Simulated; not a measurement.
## How the smallest direct gap on the k points sampled of rock-salt SrO moves with the method

No measured gap is used here.

| level (code) | value (eV) |
|---|---|
| LDA | 3.25 |
| PBE | 3.40 |
| r²SCAN | 3.88 |
| r²SCAN+SOC | 3.84 |
| PBE0 | 5.63 |
| Hartree–Fock | 12.96 |
| G0W0@PBE | 5.42 |

At these levels the smallest gap is indirect and lower: LDA 3.16, PBE 3.32, r²SCAN 3.80, r²SCAN+SOC 3.78, PBE0 5.53, Hartree–Fock 12.86, G0W0@PBE 5.30 eV. Computed values are for a static lattice. Levels without +SOC have no spin–orbit coupling; where heavier elements are present it shifts gaps, mostly down, and can invert bands.  The G0W0 values are extrapolated to the complete basis, which raises the smallest gap by about 0.5 eV. Values are at the measured cell. Cutoffs and k meshes differ between the levels. The program's density-functional and Hartree–Fock values are scalar-relativistic unless marked +SOC, with PAW data made under PBE.

The program is a first-principles code.
